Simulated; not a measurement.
Antiferromagnetic (type II) rock-salt MnS was calculated with rVV10 (PAW).

Settings: plane-wave cutoff 520 eV, 10×10×10 k mesh, Fermi–Dirac smearing 0.01 eV, spin-polarised with opposed moments, scalar-relativistic PAW data made under PBE.

Response to compression and expansion (c/a changes only slightly):

Shape and atoms are relaxed at each volume.

```
V (Å³/atom)  P (GPa)  direct gap at Γ (eV)  smallest gap on the k mesh (eV)
-----------  -------  --------------------  -------------------------------
16.497          3.41                 2.384                            0.520
16.841          1.62                 2.390                            0.604
17.185          0.00                 2.396                            0.682
17.528         -1.49                 2.401                            0.756
17.872         -2.84                 2.405                            0.823
```

The fundamental gap (0.68 eV at the equilibrium volume, with added k points) lies elsewhere than Γ–Γ.

Note: the bulk modulus comes from volumes at which shape and atoms were relaxed.
